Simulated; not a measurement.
Input file for the program: U-CCSD(T)/cc-pVTZ on BeH, 2S+1 = 2, a point of a bond scan (R = 1.078 Å).

Input:
```yaml
crystal:
  periodic: [false, false, false]
  atoms:
    - {symbol: Be, position_ang: [-0.00000000, -0.00000000, -0.26948438]}
    - {symbol: H, position_ang: [0.00000000, 0.00000000, 0.80845314]}
basis:
  gaussian:
    orbitals: cc-pVTZ
magnetization: {spin_polarized: true, initial_magnetization: 1}
correlation: {method: ccsd_t, electrons: outside_noble_gas}
scf: {omitted_lower_state_checks: [cluster_reference]}
```

The log:

```
WARN dft: RAYON_NUM_THREADS=1 ignored (pool sized by the plan → 1); use --threads N
Functional definition: HF
these checks for a lower state are left out or cut short: cluster_reference
integrals: 0.02 GiB planned
248 factors; integrals over basis functions are off by at most 1.7e-3 eV
mean field: 0.05 GiB planned
mean field evaluation 1: about -410.7518 eV, gradient 6.3e0 eV
mean field evaluation 2: about -410.7514 eV, gradient 6.3e0 eV
mean field evaluation 4: about -411.5160 eV, gradient 8.4e-1 eV
mean field evaluation 8: about -411.5359 eV, gradient 9.3e-5 eV
mean field -411.53593090 eV, -15.1236665114 hartree, gradient 2.2e-6 eV, S^2 0.750740; 0 other end points of the search recorded, 0 dependent functions left out
1 core orbitals not correlated
reference -411.53593090 eV, -15.1236665114 hartree; 2, 1 occupied and 41, 42 virtual orbitals, 248 factors
second order -0.91191584 eV of doubles, -0.00000000 eV of singles
coupled cluster: 0.07 GiB planned
cycle   1  -1.08365839 eV  change   -1.7e-1 eV  update   3.2e-2
cycle   2  -1.16080707 eV  change   -7.7e-2 eV  update   1.4e-2
cycle   3  -1.16484566 eV  change   -4.0e-3 eV  update   5.0e-3
cycle   4  -1.16547625 eV  change   -6.3e-4 eV  update   1.5e-3
cycle   5  -1.16546486 eV  change    1.1e-5 eV  update   3.9e-4
cycle   6  -1.16555594 eV  change   -9.1e-5 eV  update   9.9e-5
cycle   7  -1.16557181 eV  change   -1.6e-5 eV  update   3.0e-5
cycle   8  -1.16556218 eV  change    9.6e-6 eV  update   9.0e-6
cycle   9  -1.16556291 eV  change   -7.3e-7 eV  update   2.2e-6
perturbative correction -0.01202545 eV, -0.0004419270 hartree
Total energy: -412.71351925 eV, -15.1669420852 hartree
Checks for a lower state left out: cluster_reference
```

The calculation finished and met its thresholds.

Cost: very roughly 0.3 core-seconds.
